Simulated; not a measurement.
The gradient vanishes at this geometry of methane.

```xyz
5

C      0.0000     0.0000     0.0000
H     -0.7399    -0.0553    -0.7982
H      0.1147     1.0360     0.3178
H     -0.3306    -0.6045     0.8443
H      0.9558    -0.3763    -0.3639
```
Charge 0, spin multiplicity 1.

Problem. Minimum or saddle, according to PBE0-D3(BJ)/def2-TZVP, restricted as run?

Solution. Minimum. Modes (cm⁻¹): 1327, 1327, 1327, 1551, 1551, 3046 (the lowest ones). The finite-difference Hessian keeps the D3 coordination weights fixed.
